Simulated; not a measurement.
# CHAl (singlet): trial inputs and their diagnosis at scale of all distances = 1.987

1 input is run for CHAl (singlet) as typed; the log has to tell whether the result can be used and what must change.

Program: an electronic-structure code, Gaussian basis. Level of theory: the settings change from run to run. These are calculated values, not measurements.

21 further runs of the same task are left out: 2 for a known fault of the program, 15 that didn't finish, 4 set aside as unsound or not needed.

### Step 1. The geometry

The geometry derives from a PBE0/def2-TZVP stationary point (not a proven minimum). All distances are scaled together.

3 atoms, charge 0, spin multiplicity 1.

Atoms are counted from 1 here; the program's logs count them from 0.

No contacts short enough for the rule that draws bonds.

Coordinates:

```xyz
3
CHAl
Al    0.0000    0.0000    0.2202
C     0.0000    0.0000   -3.6019
H     0.0000    0.0000    3.3817
```

### Step 2. Attempt 1

Input file in.yaml:

```yaml
crystal:
  periodic: [false, false, false]
  atoms:
    - {symbol: Al, position_ang: [0.000000, 0.000000, 0.220172]}
    - {symbol: C, position_ang: [0.000000, 0.000000, -3.601881]}
    - {symbol: H, position_ang: [0.000000, 0.000000, 3.381709]}
basis:
  gaussian: {orbitals: def2-TZVP}
magnetization: {spin_polarized: false}
correlation: {method: fic_mrcisd_q, electrons: outside_noble_gas}
output: {forces: true}
```

Started as:

```bash
$ dft run in.yaml --threads 1 --pin off --events-out ev --progress --plain --max-ram 2393MiB
```

Standard output:

```text
Error: this correlation method needs an active space: name one as the reference
```


Diagnosis: The run was refused. This method needs an active space and has none. Fix: add an active_space block.

### Step 3. Summary

```
attempt                     level    ended                                           cause    time
      1  'fic_mrcisd_q'/def2-TZVP  refused  this method needs an active space and has none  0.03 s
```

1 refused.

Run time: the CCSD(T)/def2-TZVP run behind this (3 atoms in its input) lasted 0.03 s of wall time on one thread of Arm Neoverse V2. The host was shared, so the time is rough. The program was a development build.
